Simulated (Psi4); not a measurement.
# M06-2X/aug-cc-pVTZ (sweep point 11) run of AlH3 (SMILES [H][Al]([H])[H])

Aim: the vertical ionisation energy of AlH3 at M06-2X/aug-cc-pVTZ (sweep point 11), from 2 runs. The job is set up through a Python script.

Program for the calculation: Psi4 1.11.

**1. The structure to begin with**

AlH3: 4 atoms, total charge 0, spin state singlet. As SMILES, `[H][Al]([H])[H]`. The shape comes from GFN2-xTB, which is rough for such elements, and wasn't checked as a minimum.

Bond lengths: Al1–H2 1.553 Å, Al1–H3 1.553 Å, Al1–H4 1.553 Å. Angles: H2–Al1–H3 120.0°, H2–Al1–H4 120.0°, H3–Al1–H4 120.0°.

**2. The energy at M06-2X/aug-cc-pVTZ (sweep point 11)**

Contents of alh3.py:

```python
import psi4

psi4.set_memory(1600000000)
psi4.set_num_threads(1)
psi4.set_output_file('psi4.out', False)

molecule = psi4.geometry("""
Al    -0.000010    -0.000020     0.000020
H      1.552650    -0.030520     0.014610
H     -0.749810     1.359840    -0.019120
H     -0.802830    -1.329300     0.004480
units angstrom
symmetry c1
""")

psi4.set_options(dict(basis='aug-cc-pVTZ', puream=True, scf_type='pk', dft_radial_points=99, dft_spherical_points=590))

e = psi4.energy('m06-2x', molecule=molecule)
print(f'm06-2x energy: {e:.10f} Eh')
for k, v in sorted(psi4.core.scalar_variables().items()):
    print(f'{k:45s} {v:18.10f}')
```

Run with:

```bash
$ python alh3.py
```

psi4.out:

```text
[...]
  Running in c1 symmetry.
[...]
  Nuclear repulsion =   13.879459646128723
[...]
  Multiplicity = 1
[...]
  Nalpha       = 8
  Nbeta        = 8
[...]
    Number of basis functions: 119
[...]
   @RKS iter   1:  -244.15562260509969   -4.78198e-01   1.61917e-03 ADIIS/DIIS
[...]
   @RKS iter   6:  -244.17183713481768   -2.87237e-08   1.09830e-07 DIIS
[...]
    Orbital Energies [Eh]
    ---------------------
    Doubly Occupied:
       1A    -56.863051     2A     -4.376093     3A     -2.881222
       4A     -2.875691     5A     -2.875691     6A     -0.487310
       7A     -0.359267     8A     -0.359259
[...]
  @RKS Final Energy:  -244.17183713481768
   => Energetics <=
    Nuclear Repulsion Energy =             13.8794596461287227
    One-Electron Energy =                -366.3418229398849917
    Two-Electron Energy =                 117.6491803833698526
    DFT Exchange-Correlation Energy =      -9.3586542244313051
    Empirical Dispersion Energy =           0.0000000000000000
    VV10 Nonlocal Energy =                  0.0000000000000000
    Total Energy =                       -244.1718371348176788
[...]
 Multipole Moments:
 ------------------------------------------------------------------------------------
     Multipole            Electronic (a.u.)      Nuclear  (a.u.)        Total (a.u.)
 ------------------------------------------------------------------------------------
 L = 1.  Multiply by 2.5417464519 to convert [e a0] to [Debye]
 Dipole X            :         -0.0000760            0.0000350           -0.0000410
 Dipole Y            :         -0.0001324            0.0000699           -0.0000625
 Dipole Z            :          0.0001331           -0.0000787            0.0000544
 Magnitude           :                                                    0.0000924
[...]
```

On the terminal:

```text
m06-2x energy: -244.1718371348 Eh
CURRENT ENERGY                                   -244.1718371348
CURRENT REFERENCE ENERGY                         -244.1718371348
DD SOLVATION ENERGY                                 0.0000000000
DFT FUNCTIONAL TOTAL ENERGY                      -244.1718371348
DFT TOTAL ENERGY                                 -244.1718371348
DFT VV10 ENERGY                                     0.0000000000
DFT XC ENERGY                                      -9.3586542244
GRID ELECTRONS ALPHA                                7.9999989250
GRID ELECTRONS BETA                                 7.9999989250
GRID ELECTRONS TOTAL                               15.9999978501
NUCLEAR REPULSION ENERGY                           13.8794596461
ONE-ELECTRON ENERGY                              -366.3418229399
PCM POLARIZATION ENERGY                             0.0000000000
PE ENERGY                                           0.0000000000
SCF ITERATION ENERGY                             -244.1718371348
SCF ITERATIONS                                      6.0000000000
SCF TOTAL ENERGY                                 -244.1718371348
TWO-ELECTRON ENERGY                               117.6491803834
XC GRID RADIAL POINTS                              99.0000000000
XC GRID SPHERICAL POINTS                          590.0000000000
XC GRID TOTAL POINTS                           227891.0000000000
```

Wall time 26 s (1 thread of Intel Xeon Platinum 8375C at 2.90GHz (Ice Lake), shared host); peak memory 0.91 GiB.

**3. The doublet cation at the same level**

Contents of alh3.py:

```python
import psi4

psi4.set_memory('1600 MB')
psi4.set_num_threads(1)
psi4.core.set_output_file('psi4.out', False)

geom = psi4.geometry("""
1 2
Al    -0.000010    -0.000020     0.000020
H      1.552650    -0.030520     0.014610
H     -0.749810     1.359840    -0.019120
H     -0.802830    -1.329300     0.004480
symmetry c1
""")

psi4.set_options({
    'basis': 'aug-cc-pVTZ',
    'reference': 'uks',
    'puream': True,
    'scf_type': 'pk',
    'dft_radial_points': 99,
    'dft_spherical_points': 590,
    'maxiter': 100,
})

result, w = psi4.energy('m06-2x', molecule=geom, return_wfn=True)
print(f'm06-2x energy: {result:.10f} Eh')
for k, v in sorted(psi4.core.scalar_variables().items()):
    print(f'{k:45s} {v:18.10f}')
```

Run with:

```bash
$ python alh3.py
```

psi4.out:

```text
[...]
  Running in c1 symmetry.
[...]
  Nuclear repulsion =   13.879459646128723
[...]
  Multiplicity = 2
[...]
  Nalpha       = 8
  Nbeta        = 7
[...]
    Number of basis functions: 119
[...]
   @UKS iter   1:  -243.73499900895914   -5.75743e-02   1.41733e-03 DIIS/ADIIS
[...]
   @UKS iter   8:  -243.75542403556969   -7.48161e-08   5.23840e-07 DIIS
[...]
   @S^2 Observed:                7.719887851E-01
[...]
    Orbital Energies [Eh]
    ---------------------
    Alpha Occupied:
       1A    -57.174273     2A     -4.683542     3A     -3.188548
       4A     -3.186718     5A     -3.180809     6A     -0.812140
       7A     -0.719026     8A     -0.615921
    Alpha Virtual:
       9A     -0.279246    10A     -0.186787    11A     -0.157140
      12A     -0.147356    13A     -0.140386    14A     -0.108474
      15A     -0.106487    16A     -0.097654    17A     -0.094679
      18A     -0.088834    19A     -0.053113    20A     -0.043878
      21A     -0.040662    22A     -0.019583    23A     -0.014345
      24A     -0.012177    25A      0.000432    26A      0.012953
[...]
  @UKS Final Energy:  -243.75542403556969
   => Energetics <=
    Nuclear Repulsion Energy =             13.8794596461287227
    One-Electron Energy =                -361.4815375578154999
    Two-Electron Energy =                 113.0580551867757322
    DFT Exchange-Correlation Energy =      -9.2114013106586672
    Empirical Dispersion Energy =           0.0000000000000000
    VV10 Nonlocal Energy =                  0.0000000000000000
    Total Energy =                       -243.7554240355696891
[...]
 Multipole Moments:
 ------------------------------------------------------------------------------------
     Multipole            Electronic (a.u.)      Nuclear  (a.u.)        Total (a.u.)
 ------------------------------------------------------------------------------------
 L = 1.  Multiply by 2.5417464519 to convert [e a0] to [Debye]
 Dipole X            :          0.4438680            0.0000350            0.4439029
 Dipole Y            :          0.5560977            0.0000699            0.5561677
 Dipole Z            :         -0.0007774           -0.0000787           -0.0008560
 Magnitude           :                                                    0.7115989
[...]
```

The script printed:

```text
m06-2x energy: -243.7554240356 Eh
CURRENT ENERGY                                   -243.7554240356
CURRENT REFERENCE ENERGY                         -243.7554240356
DD SOLVATION ENERGY                                 0.0000000000
DFT FUNCTIONAL TOTAL ENERGY                      -243.7554240356
DFT TOTAL ENERGY                                 -243.7554240356
DFT VV10 ENERGY                                     0.0000000000
DFT XC ENERGY                                      -9.2114013107
GRID ELECTRONS ALPHA                                7.9999987014
GRID ELECTRONS BETA                                 6.9999994556
GRID ELECTRONS TOTAL                               14.9999981570
NUCLEAR REPULSION ENERGY                           13.8794596461
ONE-ELECTRON ENERGY                              -361.4815375578
PCM POLARIZATION ENERGY                             0.0000000000
PE ENERGY                                           0.0000000000
SCF ITERATION ENERGY                             -243.7554240356
SCF ITERATIONS                                      8.0000000000
SCF TOTAL ENERGY                                 -243.7554240356
TWO-ELECTRON ENERGY                               113.0580551868
XC GRID RADIAL POINTS                              99.0000000000
XC GRID SPHERICAL POINTS                          590.0000000000
XC GRID TOTAL POINTS                           227891.0000000000
```

Wall time 47 s (1 thread of Intel Xeon Platinum 8375C at 2.90GHz (Ice Lake), shared host); peak memory 0.91 GiB.

**4. Results**

Level: M06-2X/aug-cc-pVTZ (sweep point 11).

```
                                          quantity          value
                        singlet AlH3: total energy  -244.17184 Eh
                       singlet AlH3: dipole moment         0.00 D
                         singlet AlH3: HOMO energy       -9.78 eV
                         singlet AlH3: LUMO energy       -1.27 eV
                       singlet AlH3: HOMO–LUMO gap        8.51 eV
                      doublet cation: total energy  -243.75542 Eh
doublet cation: HOMO energy (highest over α and β)      -16.18 eV
 doublet cation: LUMO energy (lowest over α and β)      -12.96 eV
                              doublet cation: ⟨S²⟩          0.772
vertical ionisation energy (to the doublet cation)      11.331 eV
```

What this shows: The vertical ionisation energy comes to 11.33 eV (1093 kJ/mol). The negative HOMO energy of the first species, 9.78 eV, lies 1.56 eV below that difference.
